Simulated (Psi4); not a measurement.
# MP2/cc-pCVDZ (density fitting, density fitting for correlation, sweep point 2) run of HNO2 (nitrous acid), part 2 of 2

Psi4 1.11. Earlier steps stand in the parts before.

## Step 3: The doublet anion at the same level

hno2.inp

```
memory 1600 mb

molecule mol {
  -1 2
  O      0.80256669     0.08634159     2.78037294
  N      0.60340845    -0.77747112     0.73185313
  O     -0.67514245     0.78595599    -0.95499199
  H     -0.73081378    -0.09482646    -2.55723408
  units au
  symmetry c1
}

set basis cc-pCVDZ
set reference uhf
set puream true
set scf_type df
set num_frozen_docc 0
set maxiter 100

energy_value, wavefunction = energy("mp2", return_wfn=True)
```

On the command line:

```bash
$ psi4 -n 1 hno2.inp hno2.out
```

hno2.out:

```text
Psi4 1.11 release

   => Loading Basis Set <=

    Name: CC-PCVDZ
    Role: ORBITAL
    Keyword: BASIS

         ---------------------------------------------------------
                                   SCF
                              UHF Reference
                        1 Threads,   1525 MiB Core
         ---------------------------------------------------------

  ==> Geometry <==

    Molecular point group: c1
    Full point group: C1

    Geometry (in Bohr), charge = -1, multiplicity = 2:

       Center              X                  Y                   Z               Mass
    ------------   -----------------  -----------------  -----------------  -----------------
         O            0.595097977156     0.023155947689     1.995964637904    15.994914619570
         N            0.395939737156    -0.840656762311    -0.052555172096    14.003074004430
         O           -0.882611162844     0.722770347689    -1.739400292096    15.994914619570
         H           -0.938282492844    -0.158012102311    -3.341642382096     1.007825032230

  Running in c1 symmetry.

  Rotational constants: A =      3.40970  B =      0.41447  C =      0.36955 [cm^-1]
  Rotational constants: A = 102220.17470  B =  12425.55882  C =  11078.84922 [MHz]
  Nuclear repulsion =   69.815417200840841

  Charge       = -1
  Multiplicity = 2
  Electrons    = 25
  Nalpha       = 13
  Nbeta        = 12

  ==> Algorithm <==

  SCF Algorithm Type is DF.
  DIIS enabled.
  MOM disabled.
  Fractional occupation disabled.
  Guess Type is SAD.
  Energy threshold   = 1.00e-08
  Density threshold  = 1.00e-08
  Integral threshold = 1.00e-12

  ==> Primary Basis <==

  Basis Set: CC-PCVDZ
    Blend: CC-PCVDZ
    Number of shells: 27
    Number of basis functions: 59
    Number of Cartesian functions: 62
    Spherical Harmonics?: true
    Max angular momentum: 2

   => Loading Basis Set <=

    Name: (CC-PCVDZ AUX)
    Role: JKFIT
    Keyword: DF_BASIS_SCF

  ==> Integral Setup <==

  DFHelper Memory: AOs need 0.007 GiB; user supplied 1.118 GiB.
  SCF_SUBTYPE=INCORE selected. In-core MEM_DF algorithm will be used.
  Using in-core AOs.

  ==> MemDFJK: Density-Fitted J/K Matrices <==

    J tasked:                   Yes
    K tasked:                   Yes
    wK tasked:                   No
    Memory [MiB]:              1144
    Algorithm:                 Core
    Schwarz Cutoff:           1E-12
    Mask sparsity (%):       2.3556
    Fitting Condition:        1E-10

   => Auxiliary Basis Set <=

  Basis Set: (CC-PCVDZ AUX)
    Blend: DEF2-UNIVERSAL-JKFIT
    Number of shells: 81
    Number of basis functions: 249
    Number of Cartesian functions: 299
    Spherical Harmonics?: true
    Max angular momentum: 4

  Minimum eigenvalue in the overlap matrix is 1.0063547611E-02.
  Reciprocal condition number of the overlap matrix is 2.7773072610E-03.
    Using symmetric orthogonalization.

  ==> Pre-Iterations <==

  SCF Guess: Superposition of Atomic Densities via on-the-fly atomic UHF (no occupation information).

   -------------------------
    Irrep   Nso     Nmo
   -------------------------
     A         59      59
   -------------------------
    Total      59      59
   -------------------------

  ==> Iterations <==

                           Total Energy        Delta E     RMS |[F,P]|

   @DF-UHF iter SAD:  -203.84752336370582   -2.03848e+02   0.00000e+00
   @DF-UHF iter   1:  -204.50602709880658   -6.58504e-01   8.29840e-03 DIIS/ADIIS
   @DF-UHF iter   2:  -204.58642042326431   -8.03933e-02   4.45445e-03 DIIS/ADIIS
   @DF-UHF iter   3:  -204.60882812748912   -2.24077e-02   8.73519e-04 DIIS/ADIIS
   @DF-UHF iter   4:  -204.61051193589410   -1.68381e-03   3.12522e-04 DIIS/ADIIS
   @DF-UHF iter   5:  -204.61079379152454   -2.81856e-04   1.16869e-04 DIIS/ADIIS
   @DF-UHF iter   6:  -204.61083978639283   -4.59949e-05   4.87529e-05 DIIS
   @DF-UHF iter   7:  -204.61084896668063   -9.18029e-06   2.39886e-05 DIIS
   @DF-UHF iter   8:  -204.61085134310670   -2.37643e-06   1.21897e-05 DIIS
   @DF-UHF iter   9:  -204.61085250644823   -1.16334e-06   5.63531e-06 DIIS
   @DF-UHF iter  10:  -204.61085285037882   -3.43931e-07   2.37093e-06 DIIS
   @DF-UHF iter  11:  -204.61085291459003   -6.42112e-08   6.83628e-07 DIIS
   @DF-UHF iter  12:  -204.61085291859681   -4.00678e-09   2.29040e-07 DIIS
   @DF-UHF iter  13:  -204.61085291896336   -3.66555e-10   1.01664e-07 DIIS
   @DF-UHF iter  14:  -204.61085291905218   -8.88178e-11   4.95388e-08 DIIS
   @DF-UHF iter  15:  -204.61085291907017   -1.79909e-11   2.65129e-08 DIIS
   @DF-UHF iter  16:  -204.61085291907554   -5.37170e-12   1.63965e-08 DIIS
   @DF-UHF iter  17:  -204.61085291907753   -1.98952e-12   5.89793e-09 DIIS
  Energy and wave function converged.

  ==> Post-Iterations <==

   @Spin Contamination Metric:   1.276731266E-02
   @S^2 Expected:                7.500000000E-01
   @S^2 Observed:                7.627673127E-01
   @S   Expected:                5.000000000E-01
   @S   Observed:                5.000000000E-01

    Orbital Energies [Eh]
    ---------------------

    Alpha Occupied:

       1A    -20.305138     2A    -20.233608     3A    -15.344057
       4A     -1.231852     5A     -1.073739     6A     -0.626202
       7A     -0.438259     8A     -0.415986     9A     -0.371280
      10A     -0.262423    11A     -0.252346    12A     -0.092769
      13A     -0.016681

    Alpha Virtual:

      14A      0.402508    15A      0.697152    16A      0.840666
      17A      1.057460    18A      1.219951    19A      1.242205
      20A      1.295713    21A      1.346894    22A      1.444280
      23A      1.480226    24A      1.510931    25A      1.522939
      26A      1.530392    27A      1.658592    28A      1.782307
      29A      1.912895    30A      2.226252    31A      2.234530
      32A      2.272032    33A      2.300789    34A      2.437995
      35A      2.674764    36A      2.721604    37A      3.077158
      38A      3.256134    39A      3.317212    40A      3.497908
      41A      3.558232    42A      3.589025    43A      3.860509
      44A      3.958444    45A      4.019068    46A      4.265231
      47A      4.390903    48A     26.636866    49A     30.748173
      50A     30.895088    51A     31.347897    52A     34.753940
      53A     34.855660    54A     39.508428    55A     39.591799
      56A     39.617547    57A     39.665569    58A     40.059179
      59A     40.189896

    Beta Occupied:

       1A    -20.303014     2A    -20.216235     3A    -15.316865
       4A     -1.191786     5A     -1.055388     6A     -0.561464
       7A     -0.422179     8A     -0.352849     9A     -0.297520
      10A     -0.247315    11A     -0.150364    12A     -0.066723

    Beta Virtual:

      13A      0.403521    14A      0.535277    15A      0.730066
      16A      0.861301    17A      1.058181    18A      1.255059
      19A      1.315305    20A      1.330027    21A      1.358712
      22A      1.457475    23A      1.498584    24A      1.514560
      25A      1.538715    26A      1.611368    27A      1.666236
      28A      1.788003    29A      1.915716    30A      2.230176
      31A      2.290028    32A      2.295408    33A      2.369705
      34A      2.449355    35A      2.677548    36A      2.760789
      37A      3.102530    38A      3.294288    39A      3.362816
      40A      3.509394    41A      3.565916    42A      3.608822
      43A      3.910962    44A      3.964639    45A      4.029228
      46A      4.281541    47A      4.393027    48A     26.657230
      49A     30.786383    50A     30.899146    51A     31.352128
      52A     34.755828    53A     34.867284    54A     39.512795
      55A     39.617147    56A     39.619249    57A     39.665933
      58A     40.059755    59A     40.190910

    Final Occupation by Irrep:
              A
    DOCC [    12 ]
    SOCC [     1 ]
    NA   [    13 ]
    NB   [    12 ]

  @DF-UHF Final Energy:  -204.61085291907753

   => Energetics <=

    Nuclear Repulsion Energy =             69.8154172008408409
    One-Electron Energy =                -428.0064996120189562
    Two-Electron Energy =                 153.5802294921005853
    Total Energy =                       -204.6108529190775300

  UHF NO Occupations:
  HONO-2 :   11  A 1.9978593
  HONO-1 :   12  A 1.9966139
  HONO-0 :   13  A 1.0000000
  LUNO+0 :   14  A 0.0033861
  LUNO+1 :   15  A 0.0021407
  LUNO+2 :   16  A 0.0003190
  LUNO+3 :   17  A 0.0002284

Computation Completed

Properties will be evaluated at   0.000000,   0.000000,   0.000000 [a0]

Properties computed using the SCF density matrix

 Multipole Moments:

 ------------------------------------------------------------------------------------
     Multipole            Electronic (a.u.)      Nuclear  (a.u.)        Total (a.u.)
 ------------------------------------------------------------------------------------

 L = 1.  Multiply by 2.5417464519 to convert [e a0] to [Debye]
 Dipole X            :          0.2223811           -0.4668098           -0.2444288
 Dipole Y            :         -0.0473000           -0.0751991           -0.1224991
 Dipole Z            :          0.6554069           -1.6570138           -1.0016069
 Magnitude           :                                                    1.0382523

 ------------------------------------------------------------------------------------

	total time  =          2 seconds =       0.03 minutes

  //>>>>>>>>>>>>>>>>>>>>>>>>>>>>>>>>>>>//
  //               DFMP2               //
  //<<<<<<<<<<<<<<<<<<<<<<<<<<<<<<<<<<<//

   => Loading Basis Set <=

    Name: (CC-PCVDZ AUX)
    Role: RIFIT
    Keyword: DF_BASIS_MP2

	 --------------------------------------------------------
	                          DF-MP2
	      2nd-Order Density-Fitted Moller-Plesset Theory
	              UMP2 Wavefunction,   1 Threads

	 --------------------------------------------------------

	 --------------------------------------------------------
	                 NBF =    59, NAUX =   479
	 --------------------------------------------------------
	   CLASS    FOCC     OCC    AOCC    AVIR     VIR    FVIR
	   ALPHA       0      13      13      46      46       0
	    BETA       0      12      12      47      47       0
	 --------------------------------------------------------

	-----------------------------------------------------------
	 ==================> DF-MP2 Energies <====================
	-----------------------------------------------------------
	 Reference Energy          =    -204.6108529190775300 [Eh]
	 Singles Energy            =      -0.0000000000000000 [Eh]
	 Same-Spin Energy          =      -0.1534188212414337 [Eh]
	 Opposite-Spin Energy      =      -0.4784129103005015 [Eh]
	 Correlation Energy        =      -0.6318317315419353 [Eh]
	 Total Energy              =    -205.2426846506194522 [Eh]
	-----------------------------------------------------------
	 ================> DF-SCS-MP2 Energies <==================
	-----------------------------------------------------------
	 SCS Same-Spin Scale       =       0.3333333333333333 [-]
	 SCS Opposite-Spin Scale   =       1.2000000000000000 [-]
	 SCS Same-Spin Energy      =      -0.0511396070804779 [Eh]
	 SCS Opposite-Spin Energy  =      -0.5740954923606018 [Eh]
	 SCS Correlation Energy    =      -0.6252350994410797 [Eh]
	 SCS Total Energy          =    -205.2360880185186147 [Eh]
	-----------------------------------------------------------

	total time  =          0 seconds =       0.00 minutes

    Psi4 run time: 0:00:01.97
```

Run time: 3.6 s. Hardware: 1 thread of AMD EPYC 7R43 (Zen 3), shared host; peak memory 0.2 GiB.

## Step 4: Outcome

What follows sums up all 2 parts.

At MP2/cc-pCVDZ (density fitting, density fitting for correlation, sweep point 2):

| quantity | value |
| --- | --- |
| singlet HNO2: total energy | -205.31727 Eh |
| singlet HNO2: HOMO energy (Hartree–Fock orbitals) | -12.21 eV |
| singlet HNO2: LUMO energy (Hartree–Fock orbitals) | 2.90 eV |
| singlet HNO2: HOMO–LUMO gap (Hartree–Fock orbitals) | 15.11 eV |
| singlet HNO2: correlation energy | -660.6 mEh |
| doublet anion: total energy | -205.24268 Eh |
| doublet anion: HOMO energy (Hartree–Fock orbitals) (highest over α and β) | -0.45 eV |
| doublet anion: LUMO energy (Hartree–Fock orbitals) (lowest over α and β) | 10.95 eV |
| doublet anion: correlation energy | -631.8 mEh |
| doublet anion: ⟨S²⟩ of the reference determinant | 0.763 |
| vertical electron affinity (to the doublet anion) | -2.030 eV |

What this shows: The anion lies 2.03 eV (47 kcal/mol) above the neutral: the electron isn't bound at this level, and such a value depends on the basis. Without diffuse functions anions come out too high.
